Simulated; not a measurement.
in.yaml

```yaml
crystal:
  periodic: [false, false, false]
  atoms:
    - {symbol: B, position_ang: [0.000000, 0.000000, 0.000000]}
    - {symbol: S, position_ang: [0.000000, 0.000000, 3.515000]}
basis:
  gaussian: {orbitals: 6-31G}
magnetization: {spin_polarized: false, initial_magnetization: 1}
correlation: {method: fic_mrcisd_q, electrons: outside_noble_gas, active_space: {window: {electrons: 9, orbitals: 8}, shells: [{species: B, l: s, shell: 2}, {species: B, l: p, shell: 2}, {species: S, l: s, shell: 3}, {species: S, l: p, shell: 3}]}}
```

```sh
$ dft run in.yaml --threads 1 --pin off --events-out ev --progress --plain --max-ram 2393MiB
```

The program prints:

```
435 factors; integrals over basis functions are off by at most 5.5e-8 eV
mean field evaluation 1: about -11478.5737 eV, gradient 1.5e1 eV
mean field evaluation 2: about -11478.5787 eV, gradient 1.5e1 eV
mean field evaluation 4: about -11479.5909 eV, gradient 1.4e1 eV
mean field evaluation 8: about -11480.7436 eV, gradient 5.6e-1 eV
mean field evaluation 16: about -11480.7532 eV, gradient 5.4e-2 eV
mean field evaluation 32: about -11480.9443 eV, gradient 5.3e-1 eV
mean field evaluation 64: about -11480.7568 eV, gradient 1.9e-5 eV
mean field evaluation 96: about -11481.1031 eV, gradient 3.2e-1 eV
mean field evaluation 128: about -11481.1035 eV, gradient 2.2e-1 eV
mean field evaluation 160: about -11481.0326 eV, gradient 4.7e-1 eV
mean field evaluation 192: about -11480.8021 eV, gradient 1.0e-1 eV
mean field evaluation 224: about -11479.2510 eV, gradient 1.5e1 eV
mean field evaluation 256: about -11480.8026 eV, gradient 1.3e-3 eV
mean field evaluation 288: about -11481.2199 eV, gradient 8.6e-1 eV
mean field evaluation 320: about -11480.7568 eV, gradient 2.7e-3 eV
mean field evaluation 352: about -11481.1046 eV, gradient 9.3e-6 eV
mean field -11481.28151524 eV, -421.9293133929 hartree, gradient 1.0e-6 eV, S^2 0.750000; 27 other end points of the search recorded, 0 dependent functions left out
reference -11481.28151524 eV, -421.9293133929 hartree; 11, 10 occupied and 11, 12 virtual orbitals, 435 factors
state -11484.14942201 eV, -422.0347070228 hartree
contracted CI cycle   1: correlation 0.00000000 eV, 0.0000000000 hartree, residual 6.30e0 eV
contracted CI cycle   2: correlation -0.90865102 eV, -0.0333923092 hartree, residual 1.19e0 eV
contracted CI cycle   3: correlation -0.94571532 eV, -0.0347543970 hartree, residual 2.91e-1 eV
contracted CI cycle   4: correlation -0.94793306 eV, -0.0348358976 hartree, residual 6.95e-2 eV
contracted CI cycle   5: correlation -0.94805895 eV, -0.0348405239 hartree, residual 1.63e-2 eV
contracted CI cycle   6: correlation -0.94806460 eV, -0.0348407314 hartree, residual 4.15e-3 eV
contracted CI cycle   7: correlation -0.94806496 eV, -0.0348407447 hartree, residual 1.04e-3 eV
state -11484.14942201 eV, -422.0347070228 hartree; corrected -11485.12095375 eV, -422.0704101556 hartree
Total energy: -11485.12095375 eV, -422.0704101556 hartree
Checks for a lower state left out: starts, orbital_swaps
```

Natural occupations: 1.9997 1.9407 1.8885 1.4693 0.9997 0.5356 0.1100 0.0564.

For the same geometry and basis full CI lies 22.4 meV lower.

Ran on 1 thread of Arm Neoverse V2, shared host: 3.2 s wall, 0.18 GiB peak host memory.
